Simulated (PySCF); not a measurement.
# C2H5F (SMILES CCF): PBE/cc-pVDZ (max memory mb 1860)

What is the vertical singlet–triplet gap of C2H5F at PBE/cc-pVDZ (max memory mb 1860)? Input form: a Python script.

Program for the calculation: PySCF 2.14.0.

### Step 1. The structure to begin with

The species is C2H5F (8 atoms), meant as a singlet with charge 0. As SMILES, `CCF`. The shape is that of a PBE0-D4/def2-TZVP optimisation.

Bond lengths: C1–C2 1.504 Å, C2–F3 1.386 Å, C1–H4 1.093 Å, C1–H5 1.092 Å, C1–H6 1.091 Å, C2–H7 1.094 Å, C2–H8 1.094 Å. Some angles: C1–C2–F3 110.1°, C1–C2–H7 111.6°, C1–C2–H8 111.6°, F3–C2–H7 107.4°, F3–C2–H8 107.4°, C2–C1–H4 109.9°, C2–C1–H5 110.8°, C2–C1–H6 110.8°, H7–C2–H8 108.6°, H4–C1–H5 108.4°.

### Step 2. A single-point energy at PBE/cc-pVDZ (max memory mb 1860)

run.py

```python
from pyscf import gto, dft

molecule = gto.Mole()
molecule.atom = '''
C     -0.431700     0.566900    -0.264600
C      0.378400    -0.599100     0.230500
F      1.663300    -0.186400     0.546500
H     -1.443900     0.237400    -0.512600
H      0.018600     0.998500    -1.160400
H     -0.500300     1.343000     0.499800
H      0.464000    -1.381500    -0.529800
H     -0.056300    -1.036000     1.134800
'''
molecule.charge = 0
molecule.max_memory = 1860
molecule.basis = 'cc-pvdz'
molecule.verbose = 3
molecule.build()

calc0 = dft.RKS(molecule)
calc0.xc = 'pbe'
calc0.conv_tol = 1e-10
calc0.grids.level = 8
calc0.kernel()
if not calc0.converged:
    calc0 = calc0.newton().run(calc0.mo_coeff, calc0.mo_occ)

e_tot = calc0.e_tot
print('Final energy', e_tot)
```

The run is started by

```sh
$ OMP_NUM_THREADS=1 python run.py
```

The log of the run:

```text
converged SCF energy = -178.848064027763
Final energy -178.8480640277627
```

It took 26 s on 1 thread of Arm Neoverse V1, shared host; peak memory 0.35 GiB.

### Step 3. The triplet at the same level

input.py

```python
from pyscf import gto, dft

mol = gto.M(
    atom=[
    ('C', (-0.431700, 0.566900, -0.264600)),
    ('C', (0.378400, -0.599100, 0.230500)),
    ('F', (1.663300, -0.186400, 0.546500)),
    ('H', (-1.443900, 0.237400, -0.512600)),
    ('H', (0.018600, 0.998500, -1.160400)),
    ('H', (-0.500300, 1.343000, 0.499800)),
    ('H', (0.464000, -1.381500, -0.529800)),
    ('H', (-0.056300, -1.036000, 1.134800)),
],
    verbose=3,
    max_memory=1860,
    basis='cc-pvdz',
    spin=2,
)

mf = dft.UKS(mol)
mf.xc = 'pbe'
mf.conv_tol = 1e-10
mf.grids.level = 8
mf.kernel()
if not mf.converged:
    mf = mf.newton().run(mf.mo_coeff, mf.mo_occ)

e_tot = mf.e_tot
print('Final energy', e_tot)
```

The run is started by

```sh
$ OMP_NUM_THREADS=1 python input.py
```

The log of the run:

```text
WARN: HOMO 0.0138809198673591 >= LUMO -0.35707386147

WARN: HOMO -0.00511352195937231 >= LUMO -0.268240745130657

WARN: HOMO 0.012466759928619 >= LUMO -0.30841878176253

WARN: HOMO -0.00242131607668661 >= LUMO -0.329106005916649

WARN: HOMO 0.00440606824132139 >= LUMO -0.318214498906506

WARN: HOMO 0.00338882109200656 >= LUMO -0.321340125801542

WARN: HOMO 0.00295482871967367 >= LUMO -0.320040367020914

WARN: HOMO 0.00252915805596432 >= LUMO -0.320145399083557

WARN: HOMO 0.00252273453285712 >= LUMO -0.320211170111651

WARN: HOMO 0.00248860030423659 >= LUMO -0.32020522702466

WARN: HOMO 0.0024762292661058 >= LUMO -0.320228049859904

WARN: HOMO 0.00247326928208835 >= LUMO -0.320231703796233

WARN: HOMO 0.0024659122345736 >= LUMO -0.320240915550582

WARN: HOMO 0.00246754570809049 >= LUMO -0.320239554415072

WARN: HOMO 0.00246709712128768 >= LUMO -0.320240406743169

WARN: HOMO 0.00246577636744494 >= LUMO -0.320242092134001

converged SCF energy = -178.524803836948  <S^2> = 2.0014801  2S+1 = 3.0009866
Final energy -178.52480383694802
```

It took 61 s on 1 thread of Arm Neoverse V1, shared host; peak memory 0.37 GiB.

### Step 4. Outcome

At PBE/cc-pVDZ (max memory mb 1860):

```
                                        quantity          value
                           singlet: total energy  -178.84806 Eh
                          singlet: dipole moment         1.59 D
                            singlet: HOMO energy       -7.23 eV
                            singlet: LUMO energy        1.27 eV
                          singlet: HOMO–LUMO gap        8.50 eV
                           triplet: total energy  -178.52480 Eh
                          triplet: dipole moment         1.39 D
     triplet: HOMO energy (highest over α and β)        0.07 eV
                                   triplet: ⟨S²⟩          2.001
vertical energy of the triplet above the singlet       8.796 eV
```

**Reading.** At this shape the triplet lies 8.80 eV (203 kcal/mol) above the singlet. Mulliken charges (singlet) run from -0.22 on F3 to +0.16 on C2.
